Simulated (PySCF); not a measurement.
## First hyperpolarisability: `InChI=1S/C6H8/c1-2-6-4-3-5-6/h1,6H,3-5H2`

Molfile (atoms numbered from 1):
```
C6H8
     RDKit          3D

 14 14  0  0  0  0  0  0  0  0999 V2000
    2.8308   -0.2483   -0.5602 C   0  0  0  0  0  0  0  0  0  0  0  0
    1.6240   -0.1599   -0.6309 C   0  0  0  0  0  0  0  0  0  0  0  0
    0.1793   -0.0458   -0.6884 C   0  0  0  0  0  0  0  0  0  0  0  0
   -0.5001    1.2784   -0.2527 C   0  0  0  0  0  0  0  0  0  0  0  0
   -1.6347    0.4427    0.3657 C   0  0  0  0  0  0  0  0  0  0  0  0
   -0.6866   -0.7694    0.3754 C   0  0  0  0  0  0  0  0  0  0  0  0
    3.9000   -0.3265   -0.4965 H   0  0  0  0  0  0  0  0  0  0  0  0
   -0.1681   -0.3239   -1.6980 H   0  0  0  0  0  0  0  0  0  0  0  0
   -0.7454    2.0027   -1.0431 H   0  0  0  0  0  0  0  0  0  0  0  0
    0.1017    1.7842    0.5168 H   0  0  0  0  0  0  0  0  0  0  0  0
   -2.0507    0.7756    1.3276 H   0  0  0  0  0  0  0  0  0  0  0  0
   -2.4666    0.3014   -0.3416 H   0  0  0  0  0  0  0  0  0  0  0  0
   -1.0879   -1.7585    0.1105 H   0  0  0  0  0  0  0  0  0  0  0  0
   -0.1384   -0.8525    1.3255 H   0  0  0  0  0  0  0  0  0  0  0  0
  1  2  3  0
  2  3  1  0
  3  4  1  0
  4  5  1  0
  5  6  1  0
  6  3  1  0
  1  7  1  0
  3  8  1  0
  4  9  1  0
  4 10  1  0
  5 11  1  0
  5 12  1  0
  6 13  1  0
  6 14  1  0
M  END
```

Computed with PySCF 2.14.0, quadratic response CAM-B3LYP/def2-TZVPD first hyperpolarisability, Taylor convention, gas phase. Geometry: PBE0-D3(BJ)/def2-SVP.

Problem. What is the first hyperpolarisability, and how does it disperse?

Solution. In au, Taylor convention; the vector part is βᵢ = ⅓ Σⱼ (βᵢⱼⱼ + βⱼᵢⱼ + βⱼⱼᵢ); β∥ is 3/5 of the vector part along the dipole, the dipole points from − to +:
```csv
process,λ (nm),β vector norm,β∥,β HRS,depolarisation ratio
"static β(0;0,0)",∞,83.5,47.4,35.5,4.57
"second harmonic β(−2ω;ω,ω)",1907,86.5,49.1,36.8,4.62
"Pockels β(−ω;ω,0)",1907,84.4,48.0,–,–
"second harmonic β(−2ω;ω,ω)",1064,93.8,53.1,39.6,4.75
"Pockels β(−ω;ω,0)",1064,86.7,49.2,–,–
```

Problem. Which lowest excitations, dipole and polarisabilities go with it?

Solution. S1 6.30 eV (f = 0.000); S2 6.55 eV (f = 0.004); S3 6.57 eV (f = 0.003); dipole 0.89 D; isotropic α 70.0 au static, 70.1 au at 1907 nm, 70.6 au at 1064 nm, 70.7 au at 953.5 nm, 72.5 au at 532 nm.

The PySCF run behind this (14 atoms in its input) took 53 s (wall time) on one thread of Arm Neoverse V1, with a peak memory of 1.1 GiB. The host was shared with other jobs.
